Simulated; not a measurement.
Molecular dynamics of CH₆BN

input.yaml

```yaml
crystal:
  periodic: [false, false, false]
  atoms:
    - { symbol: B, position_ang: [-0.088958, 0.149585, 0.006622] }
    - { symbol: C, position_ang: [-0.042698, -0.072334, 1.563996] }
    - { symbol: H, position_ang: [-1.003709, -0.372697, 2.011508] }
    - { symbol: H, position_ang: [0.707838, -0.841006, 1.815479] }
    - { symbol: H, position_ang: [0.29712, 0.848562, 2.067949] }
    - { symbol: H, position_ang: [0.909328, 0.480869, -0.602763] }
    - { symbol: "N", position_ang: [-1.255436, -0.019367, -0.737157] }
    - { symbol: H, position_ang: [-2.139588, -0.29309, -0.326397] }
    - { symbol: H, position_ang: [-1.298297, 0.119478, -1.737737] }
basis:
  gaussian: { orbitals: def2-SVP }
hamiltonian:
  xc: pbe0
  dispersion: d4
md:
  timestep: 0.25
  n_steps: 300
  ensemble: nvt_langevin
  temperature: 500.0
  initial_velocities: maxwell_boltzmann
  seed: 476378
  friction: 0.001
```

Launched with:

```bash
$ dft run input.yaml --threads 1 --pin off --max-ram 2048MiB --backend cpu --events-out ev --progress --plain --runs-dir out
```

It starts from a relaxed structure.

Output, in part (one step line in 6, the closing report, with atoms numbered from 0):

```
md step     0: t =     0.00 fs  T =   444.4 K  F+E_penalty+E_count = -3296.07213002 eV  E_kin = 0.517040 eV  (23 SCF iters)
md step     6: t =     1.50 fs  T =   349.4 K  F+E_penalty+E_count = -3295.96929839 eV  E_kin = 0.406472 eV  (24 SCF iters)
md step    12: t =     3.00 fs  T =   288.5 K  F+E_penalty+E_count = -3295.87753189 eV  E_kin = 0.335654 eV  (25 SCF iters)
md step    18: t =     4.50 fs  T =   275.8 K  F+E_penalty+E_count = -3295.86353077 eV  E_kin = 0.320792 eV  (24 SCF iters)
md step    24: t =     6.00 fs  T =   202.1 K  F+E_penalty+E_count = -3295.78800450 eV  E_kin = 0.235142 eV  (25 SCF iters)
md step    30: t =     7.50 fs  T =   159.1 K  F+E_penalty+E_count = -3295.74031619 eV  E_kin = 0.185057 eV  (20 SCF iters)
md step    36: t =     9.00 fs  T =   210.0 K  F+E_penalty+E_count = -3295.78926003 eV  E_kin = 0.244323 eV  (25 SCF iters)
md step    42: t =    10.50 fs  T =   231.7 K  F+E_penalty+E_count = -3295.82122692 eV  E_kin = 0.269574 eV  (25 SCF iters)
md step    48: t =    12.00 fs  T =   243.6 K  F+E_penalty+E_count = -3295.83706389 eV  E_kin = 0.283374 eV  (25 SCF iters)
md step    54: t =    13.50 fs  T =   259.2 K  F+E_penalty+E_count = -3295.84554170 eV  E_kin = 0.301493 eV  (25 SCF iters)
md step    60: t =    15.00 fs  T =   222.3 K  F+E_penalty+E_count = -3295.80165038 eV  E_kin = 0.258598 eV  (21 SCF iters)
md step    66: t =    16.50 fs  T =   228.9 K  F+E_penalty+E_count = -3295.80716160 eV  E_kin = 0.266297 eV  (22 SCF iters)
md step    72: t =    18.00 fs  T =   231.1 K  F+E_penalty+E_count = -3295.80628111 eV  E_kin = 0.268797 eV  (23 SCF iters)
md step    78: t =    19.50 fs  T =   166.4 K  F+E_penalty+E_count = -3295.73540588 eV  E_kin = 0.193605 eV  (22 SCF iters)
md step    84: t =    21.00 fs  T =   187.1 K  F+E_penalty+E_count = -3295.75722147 eV  E_kin = 0.217650 eV  (20 SCF iters)
md step    90: t =    22.50 fs  T =   232.1 K  F+E_penalty+E_count = -3295.80612038 eV  E_kin = 0.270035 eV  (24 SCF iters)
md step    96: t =    24.00 fs  T =   178.0 K  F+E_penalty+E_count = -3295.74767439 eV  E_kin = 0.207052 eV  (21 SCF iters)
md step   102: t =    25.50 fs  T =   156.9 K  F+E_penalty+E_count = -3295.74202024 eV  E_kin = 0.182528 eV  (21 SCF iters)
md step   108: t =    27.00 fs  T =   233.2 K  F+E_penalty+E_count = -3295.81951051 eV  E_kin = 0.271340 eV  (24 SCF iters)
md step   114: t =    28.50 fs  T =   216.0 K  F+E_penalty+E_count = -3295.78601305 eV  E_kin = 0.251319 eV  (24 SCF iters)
md step   120: t =    30.00 fs  T =   199.1 K  F+E_penalty+E_count = -3295.75200119 eV  E_kin = 0.231572 eV  (21 SCF iters)
md step   126: t =    31.50 fs  T =   265.9 K  F+E_penalty+E_count = -3295.82754356 eV  E_kin = 0.309283 eV  (24 SCF iters)
md step   132: t =    33.00 fs  T =   250.2 K  F+E_penalty+E_count = -3295.79891613 eV  E_kin = 0.291067 eV  (24 SCF iters)
md step   138: t =    34.50 fs  T =   236.2 K  F+E_penalty+E_count = -3295.77271506 eV  E_kin = 0.274817 eV  (22 SCF iters)
md step   144: t =    36.00 fs  T =   288.1 K  F+E_penalty+E_count = -3295.83039403 eV  E_kin = 0.335136 eV  (25 SCF iters)
md step   150: t =    37.50 fs  T =   276.2 K  F+E_penalty+E_count = -3295.84091631 eV  E_kin = 0.321360 eV  (25 SCF iters)
md step   156: t =    39.00 fs  T =   282.6 K  F+E_penalty+E_count = -3295.84151584 eV  E_kin = 0.328732 eV  (25 SCF iters)
md step   162: t =    40.50 fs  T =   310.5 K  F+E_penalty+E_count = -3295.88038359 eV  E_kin = 0.361211 eV  (25 SCF iters)
md step   168: t =    42.00 fs  T =   285.3 K  F+E_penalty+E_count = -3295.85838434 eV  E_kin = 0.331848 eV  (25 SCF iters)
md step   174: t =    43.50 fs  T =   276.9 K  F+E_penalty+E_count = -3295.84559757 eV  E_kin = 0.322168 eV  (24 SCF iters)
md step   180: t =    45.00 fs  T =   312.6 K  F+E_penalty+E_count = -3295.87468804 eV  E_kin = 0.363705 eV  (25 SCF iters)
md step   186: t =    46.50 fs  T =   283.2 K  F+E_penalty+E_count = -3295.85023045 eV  E_kin = 0.329490 eV  (24 SCF iters)
md step   192: t =    48.00 fs  T =   240.8 K  F+E_penalty+E_count = -3295.82126784 eV  E_kin = 0.280136 eV  (25 SCF iters)
md step   198: t =    49.50 fs  T =   294.6 K  F+E_penalty+E_count = -3295.87630531 eV  E_kin = 0.342691 eV  (25 SCF iters)
md step   204: t =    51.00 fs  T =   294.0 K  F+E_penalty+E_count = -3295.87147395 eV  E_kin = 0.342048 eV  (24 SCF iters)
md step   210: t =    52.50 fs  T =   284.7 K  F+E_penalty+E_count = -3295.84849756 eV  E_kin = 0.331204 eV  (25 SCF iters)
md step   216: t =    54.00 fs  T =   286.8 K  F+E_penalty+E_count = -3295.85289395 eV  E_kin = 0.333616 eV  (25 SCF iters)
md step   222: t =    55.50 fs  T =   272.1 K  F+E_penalty+E_count = -3295.84522688 eV  E_kin = 0.316572 eV  (24 SCF iters)
md step   228: t =    57.00 fs  T =   243.9 K  F+E_penalty+E_count = -3295.80874775 eV  E_kin = 0.283786 eV  (24 SCF iters)
md step   234: t =    58.50 fs  T =   240.7 K  F+E_penalty+E_count = -3295.80632736 eV  E_kin = 0.280023 eV  (24 SCF iters)
md step   240: t =    60.00 fs  T =   235.8 K  F+E_penalty+E_count = -3295.80415372 eV  E_kin = 0.274340 eV  (25 SCF iters)
md step   246: t =    61.50 fs  T =   232.5 K  F+E_penalty+E_count = -3295.79320231 eV  E_kin = 0.270437 eV  (24 SCF iters)
md step   252: t =    63.00 fs  T =   242.4 K  F+E_penalty+E_count = -3295.79894873 eV  E_kin = 0.282027 eV  (25 SCF iters)
md step   258: t =    64.50 fs  T =   253.9 K  F+E_penalty+E_count = -3295.79714101 eV  E_kin = 0.295319 eV  (24 SCF iters)
md step   264: t =    66.00 fs  T =   245.3 K  F+E_penalty+E_count = -3295.78396448 eV  E_kin = 0.285351 eV  (24 SCF iters)
md step   270: t =    67.50 fs  T =   244.3 K  F+E_penalty+E_count = -3295.77567793 eV  E_kin = 0.284260 eV  (23 SCF iters)
md step   276: t =    69.00 fs  T =   220.5 K  F+E_penalty+E_count = -3295.74660130 eV  E_kin = 0.256559 eV  (24 SCF iters)
md step   282: t =    70.50 fs  T =   223.8 K  F+E_penalty+E_count = -3295.74336869 eV  E_kin = 0.260410 eV  (24 SCF iters)
md step   288: t =    72.00 fs  T =   222.3 K  F+E_penalty+E_count = -3295.73826076 eV  E_kin = 0.258558 eV  (24 SCF iters)
md step   294: t =    73.50 fs  T =   253.0 K  F+E_penalty+E_count = -3295.76539514 eV  E_kin = 0.294327 eV  (24 SCF iters)
md step   300: t =    75.00 fs  T =   262.9 K  F+E_penalty+E_count = -3295.75746671 eV  E_kin = 0.305818 eV  (24 SCF iters)
Total energy: -3295.75749043 eV, -121.1168538288 hartree
Atom 0 at    -0.001736     0.351229    -0.067858 Å, force    -0.273389     0.567719     1.106060 eV/Å
Atom 1 at    -0.066406    -0.021076     1.511929 Å, force     1.079216     1.397312    -2.040653 eV/Å
Atom 2 at    -0.849867    -0.716204     1.618193 Å, force    -1.516905    -1.033000     0.520679 eV/Å
Atom 3 at     0.827032    -0.521917     1.822502 Å, force     1.056656    -0.251010     0.595980 eV/Å
Atom 4 at    -0.236871     0.887804     2.098970 Å, force     0.027150     0.006798     0.235745 eV/Å
Atom 5 at     0.656542     1.164575    -0.672929 Å, force     0.520670     0.014130     0.336061 eV/Å
Atom 6 at    -1.025118    -0.178708    -0.811316 Å, force    -0.206850     0.193532    -1.126190 eV/Å
Atom 7 at    -1.680171    -0.776540    -0.382331 Å, force    -1.016943    -0.922085     0.560423 eV/Å
Atom 8 at    -1.312470     0.081350    -1.743595 Å, force     0.330395     0.026603    -0.188105 eV/Å
Dipole moment:    -0.319330    -0.152698    -0.160301 e Å
```

The run went to its last step. The mean temperature of the second half is 48 % below the set value. A run of 0.075 ps of so small a system gives no equilibrium averages.

The same pairs are bonded in the first frame and the last. Pairs count as bonded within 1.25 times the sum of covalent radii (0.12 Å more for H–H).

Last frame:

```xyz
9
Properties=species:S:1:pos:R:3
B -0.002 0.351 -0.068
C -0.066 -0.021 1.512
H -0.850 -0.716 1.618
H 0.827 -0.522 1.823
H -0.237 0.888 2.099
H 0.656 1.165 -0.673
N -1.025 -0.179 -0.811
H -1.680 -0.776 -0.382
H -1.312 0.081 -1.744
```

The run took 8.5 min on 1 thread of Arm Neoverse V2 (shared host), peak memory 0.12 GiB.
